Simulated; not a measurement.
# triplet BH: levels of theory compared

Wanted: a comparison of 6 runs (U-r2SCAN/3-21G, UB3LYP/3-21G, UCAM-B3LYP/3-21G, USVWN5/3-21G, UMP2/3-21G, UCCSDT(Q)/3-21G) of triplet BH. 

Program for the calculation: unnamed code.

60 further runs of the same task are left out: 60 set aside as unsound or not needed.

### 1 Starting point

The species is BH (2 atoms), meant as a triplet with charge 0. As SMILES of the parent species, `[BH]`. The bond length is the one measured for the parent species. That shape belongs to the parent species and isn't relaxed for this state.

Bond lengths: B1–H2 1.232 Å.

### 2 A single-point energy at U-r2SCAN/3-21G (run 1)

in.yaml

```yaml
crystal:
  periodic: [false, false, false]
  atoms:
    - {symbol: B, position_ang: [0.000000, 0.000000, 0.000000]}
    - {symbol: H, position_ang: [0.000000, 0.000000, 1.232400]}
basis:
  gaussian:
    orbitals: 3-21G.json
magnetization:
  spin_polarized: true
  initial_magnetization: 2
hamiltonian:
  xc: r2scan
accuracy: high
```

The basis set 3-21G is read from a file made from the Basis Set Exchange's data (not shown).

On the command line:

```console
$ dft run in.yaml --threads 1 --pin off --max-ram 2610MiB --events-out events.jsonl --progress --plain --runs-dir runs
```

What it wrote:

```text
Warning: RAYON_NUM_THREADS=1 ignored (pool sized by the plan → 1); use --threads N
Functional definition: r2SCAN
  name "r2SCAN"
  parameter k0 = 0.174
  parameter k1 = 0.065
  parameter a1 = 4.9479
  exchange = r2scan_x(k0 = k0, k1 = k1, a1 = a1)
  correlation = r2scan_c
210 factors; integrals over basis functions are off by at most 2.8e-9 eV
mean field evaluation 1: about -682.5768 eV, gradient 2.9e0 eV
mean field evaluation 2: about -682.6770 eV, gradient 8.4e-1 eV
mean field evaluation 4: about -682.6773 eV, gradient 3.1e-1 eV
mean field evaluation 8: about -682.6787 eV, gradient 2.7e-3 eV
mean field evaluation 16: about -682.6787 eV, gradient 3.9e-8 eV
mean field -682.67868498 eV, -25.0879789369 hartree, gradient 3.4e-8 eV, S^2 2.000400; 2 other end points of the search recorded, 0 dependent functions left out
reference -682.67868592 eV, -25.0879789712 hartree; 4, 2 occupied and 7, 9 virtual orbitals, 210 factors
Total energy: -682.67868592 eV, -25.0879789712 hartree
```

It took 1.6 s on 1 thread of Arm Neoverse V1, shared host; peak memory 0.11 GiB.

### 3 A single-point energy at UB3LYP/3-21G (run 2)

input.yaml

```yaml
crystal:
  periodic: [false, false, false]
  atoms:
    - {symbol: B, position_ang: [0.000000, 0.000000, 0.000000]}
    - {symbol: H, position_ang: [0.000000, 0.000000, 1.232400]}
basis:
  gaussian: {orbitals: 3-21G.json}
magnetization: {spin_polarized: true, initial_magnetization: 2}
hamiltonian: {xc: {name: B3LYP}}
accuracy: high
```

The basis set 3-21G is read from a file made from the Basis Set Exchange's data (not shown).

On the command line:

```console
$ dft run input.yaml --threads 1 --pin off --max-ram 2610MiB --events-out events.jsonl --progress --plain --runs-dir runs
```

What it wrote:

```text
Warning: RAYON_NUM_THREADS=1 ignored (pool sized by the plan → 1); use --threads N
Functional definition: B3LYP
  name "B3LYP"
  parameter a0 = 0.2
  parameter ax = 0.72
  parameter ac = 0.81
  exchange = (1 - a0 - ax)*slater_x + ax*b88_x + a0*exact_x
  correlation = (1 - ac)*vwn_rpa_c + ac*lyp_c
210 factors; integrals over basis functions are off by at most 2.8e-9 eV
mean field evaluation 1: about -683.0220 eV, gradient 3.1e0 eV
mean field evaluation 2: about -683.1356 eV, gradient 8.2e-1 eV
mean field evaluation 4: about -683.1382 eV, gradient 3.0e-1 eV
mean field evaluation 8: about -683.1398 eV, gradient 2.3e-3 eV
mean field evaluation 16: about -683.1398 eV, gradient 7.7e-8 eV
mean field -683.13975808 eV, -25.1049230606 hartree, gradient 7.7e-8 eV, S^2 2.000315; 0 other end points of the search recorded, 0 dependent functions left out
reference -683.13978184 eV, -25.1049239340 hartree; 4, 2 occupied and 7, 9 virtual orbitals, 210 factors
Total energy: -683.13978184 eV, -25.1049239340 hartree
```

Wall time 0.44 s (1 thread of Arm Neoverse V1, shared host).

### 4 The energy at UCAM-B3LYP/3-21G (run 3)

job.yaml

```yaml
crystal:
  periodic: [false, false, false]
  atoms:
    - {symbol: B, position_ang: [0.000000, 0.000000, 0.000000]}
    - {symbol: H, position_ang: [0.000000, 0.000000, 1.232400]}
basis:
  gaussian:
    orbitals: 3-21G.json
magnetization:
  spin_polarized: true
  initial_magnetization: 2
hamiltonian:
  xc: {name: CAM-B3LYP}
accuracy: high
```

The basis set 3-21G is read from a file made from the Basis Set Exchange's data (not shown).

On the command line:

```console
$ dft run job.yaml --threads 1 --pin off --max-ram 2610MiB --events-out events.jsonl --progress --plain --runs-dir runs
```

What it wrote:

```text
Warning: RAYON_NUM_THREADS=1 ignored (pool sized by the plan → 1); use --threads N
Functional definition: CAM-B3LYP
  name "CAM-B3LYP"
  parameter alpha = 0.19
  parameter beta = 0.46
  parameter omega = 0.33/bohr
[... 1 set-up line as earlier in the session ...]
  exchange = (1 - alpha - beta)*b88_x + beta*b88_x_sr(omega) + alpha*exact_x + beta*exact_x_lr(omega)
  correlation = (1 - ac)*vwn5_c + ac*lyp_c
210 factors; integrals over basis functions are off by at most 2.8e-9 eV
107 factors; integrals over basis functions are off by at most 1.6e-9 eV
mean field evaluation 1: about -682.2120 eV, gradient 3.1e0 eV
mean field evaluation 2: about -682.3821 eV, gradient 1.1e0 eV
mean field evaluation 4: about -682.4197 eV, gradient 1.4e-1 eV
mean field evaluation 8: about -682.4140 eV, gradient 2.7e-3 eV
mean field evaluation 16: about -682.4140 eV, gradient 4.9e-9 eV
mean field -682.41404719 eV, -25.0782536773 hartree, gradient 4.8e-9 eV, S^2 2.000316; 0 other end points of the search recorded, 0 dependent functions left out
reference -682.41405867 eV, -25.0782540993 hartree; 4, 2 occupied and 7, 9 virtual orbitals, 210 factors
Total energy: -682.41405867 eV, -25.0782540993 hartree
```

It took 0.6 s on 1 thread of Arm Neoverse V1, shared host.

Runs 4 to 5 aren't shown in full; the table further down has their settings and results.

### 5 The energy at UCCSDT(Q)/3-21G (run 6)

run.yaml

```yaml
crystal:
  periodic: [false, false, false]
  atoms:
    - {symbol: B, position_ang: [0.000000, 0.000000, 0.000000]}
    - {symbol: H, position_ang: [0.000000, 0.000000, 1.232400]}
basis:
  gaussian:
    orbitals: 3-21G.json
magnetization:
  spin_polarized: true
  initial_magnetization: 2
correlation:
  method: ccsdt_q
  frozen_orbitals: {B: 1, H: 0}
accuracy: high
scf:
  omitted_lower_state_checks: [cluster_reference, increment]
```

The basis set 3-21G is read from a file made from the Basis Set Exchange's data (not shown).

On the command line:

```console
$ dft run run.yaml --threads 1 --pin off --max-ram 2610MiB --events-out events.jsonl --progress --plain --runs-dir runs
```

What it wrote, cut to the lines that bear on the results:

```text
Warning: RAYON_NUM_THREADS=1 ignored (pool sized by the plan → 1); use --threads N
Functional definition: HF
  name "HF"
[...]
210 factors; integrals over basis functions are off by at most 2.8e-9 eV
[...]
mean field -679.34513781 eV, -24.9654733380 hartree, gradient 8.9e-9 eV, S^2 2.000429; 2 other end points of the search recorded, 0 dependent functions left out
1 core orbitals not correlated: weight in the atoms' cores, before any rotation towards them, 1.000 or more for the frozen orbitals, at most 0.000 for the correlated occupied ones
reference -679.34513781 eV, -24.9654733380 hartree; 3, 1 occupied and 7, 9 virtual orbitals, 210 factors
second order -0.62337430 eV of doubles, -0.00000000 eV of singles
cycle   1  -0.80265907 eV  change   -1.8e-1 eV  update   3.6e-2
[...]
cycle  20  -0.92717531 eV  change  -6.9e-11 eV  update  1.4e-10
perturbative correction -0.00009895 eV, -0.0000036364 hartree
Total energy: -680.27241208 eV, -24.9995500387 hartree
Checks for a lower state left out: cluster_reference, increment
```

It took 0.9 s on 1 thread of Arm Neoverse V1, shared host.

### 6 The series

```tsv
run	level	frozen core orbitals	energy (Eh)	⟨S²⟩	wall time
1	U-r2SCAN/3-21G	–	-25.087979	2.000	1.6 s
2	UB3LYP/3-21G	–	-25.104924	2.000	0.44 s
3	UCAM-B3LYP/3-21G	–	-25.078254	2.000	0.6 s
4	USVWN5/3-21G	–	-24.787007	2.000	0.4 s
5	UMP2/3-21G	1	-24.988382	2.000	0.08 s
6	UCCSDT(Q)/3-21G	1	-24.999550	2.000	0.9 s
```

### 7 Results

| quantity | value |
| --- | --- |
| run 6: total energy | -24.99955 Eh |
| run 6: correlation energy (1 core orbital frozen) | -34.1 mEh |
| run 6: ⟨S²⟩ of the reference determinant | 2.000 |
| run 6: T1 diagnostic | 0.013 |

What this shows: Totals of different functionals can't be ranked against each other. All runs together took 4 s, the longest 1.6 s.
